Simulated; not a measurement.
Input (CCSD(T)/def2-SVP):

Input:
```yaml
crystal:
  periodic: [false, false, false]
  atoms:
    - {symbol: C, position_ang: [-0.05316392, -0.04635286, -0.58158914]}
    - {symbol: O, position_ang: [-0.06242287, 0.00239196, 0.58918395]}
    - {symbol: H, position_ang: [0.81836650, 0.25898153, -1.22393672]}
basis:
  gaussian:
    orbitals: def2-SVP
magnetization: {spin_polarized: true, initial_magnetization: 1}
correlation: {method: ccsd_t, electrons: outside_noble_gas}
```

Output:

```
Functional definition: HF
integrals: 0.01 GiB planned
326 factors; integrals over basis functions are off by at most 1.5e-3 eV
mean field: 0.06 GiB planned
mean field evaluation 1: about -3077.6696 eV, gradient 1.8e1 eV
mean field evaluation 2: about -3077.6732 eV, gradient 1.9e1 eV
mean field evaluation 4: about -3079.1666 eV, gradient 2.0e0 eV
mean field evaluation 8: about -3079.2117 eV, gradient 2.3e-1 eV
mean field evaluation 16: about -3078.4103 eV, gradient 1.5e1 eV
mean field evaluation 32: about -3076.5796 eV, gradient 1.5e0 eV
mean field -3079.21750351 eV, -113.1591560854 hartree, gradient 2.3e-6 eV, S^2 0.763690; 0 other end points of the search recorded, 0 dependent functions left out
2 core orbitals not correlated
reference -3079.21750351 eV, -113.1591560854 hartree; 6, 5 occupied and 25, 26 virtual orbitals, 326 factors
second order -8.01073753 eV of doubles, -0.00000000 eV of singles
coupled cluster: 0.07 GiB planned
cycle   1  -7.93496241 eV  change    7.6e-2 eV  update   9.2e-2
cycle   2  -8.22569330 eV  change   -2.9e-1 eV  update   2.9e-2
cycle   3  -8.31695647 eV  change   -9.1e-2 eV  update   1.8e-2
cycle   4  -8.31132638 eV  change    5.6e-3 eV  update   5.3e-3
cycle   5  -8.31171699 eV  change   -3.9e-4 eV  update   2.6e-3
cycle   6  -8.31224513 eV  change   -5.3e-4 eV  update   1.1e-3
cycle   7  -8.31220126 eV  change    4.4e-5 eV  update   4.2e-4
cycle   8  -8.31231723 eV  change   -1.2e-4 eV  update   1.3e-4
cycle   9  -8.31229129 eV  change    2.6e-5 eV  update   3.2e-5
cycle  10  -8.31229519 eV  change   -3.9e-6 eV  update   1.1e-5
perturbative correction -0.28123490 eV, -0.0103351920 hartree
Total energy: -3087.81103361 eV, -113.4749624915 hartree
```

It need not be the lowest isomer of its formula.
